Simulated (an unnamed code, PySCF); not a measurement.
Stretching the H1–H2 bond in H2 (multiplicity 1 held). Energies count from the point at 0.744 Å.


R- and RO- levels are restricted; in cc, def2 and unpolarised 6-31G sets they are followed outwards from rest. Full CI gives the lowest state of the spin. Levels need not reach the same state.

Rows in 6-31G* carry no dispersion term and start afresh at each structure (6-31G* with six Cartesian d functions).

Run with the unnamed code (Gaussian orbitals); PySCF for 6-31G* rows. Each number belongs to the level named beside it.

Energies in eV.

```
R (Å)  R-HF/6-31G*  R-BP86/6-31G*  R-B3LYP/cc-pVTZ  R-wB97X-V/cc-pVTZ  R-MP2/6-31G*  FCI/cc-pVTZ
-----  -----------  -------------  ---------------  -----------------  ------------  -----------
0.595         0.49           0.61             0.56               0.57          0.54         0.55
0.670         0.08           0.14             0.11               0.12          0.10         0.11
0.744         0.00           0.00             0.00               0.00          0.00         0.00
0.818         0.13           0.07             0.09               0.09          0.10         0.09
0.893         0.38           0.26             0.30               0.30          0.33         0.30
1.004         0.89           0.69             0.75               0.76          0.81         0.74
1.116         1.47           1.18             1.28               1.30          1.35         1.25
1.302         2.48           2.04             2.19               2.25          2.27         2.10
1.488         3.45           2.84             3.04               3.15          3.13         2.85
1.711         4.52           3.69             3.93               4.12          4.03         3.55
2.009         5.76           4.60             4.89               5.21          4.97         4.15
2.381         7.01           5.41             5.76               6.27          5.73         4.50
2.976         8.42           6.18             6.60               7.44          6.10         4.67
```

Doubts at one or more of the structures used: a restricted determinant that unrestricted orbitals would lower (R-HF/6-31G*, R-BP86/6-31G*, R-B3LYP/cc-pVTZ, R-wB97X-V/cc-pVTZ, R-MP2/6-31G*).

The unnamed code is a program for electronic structure.
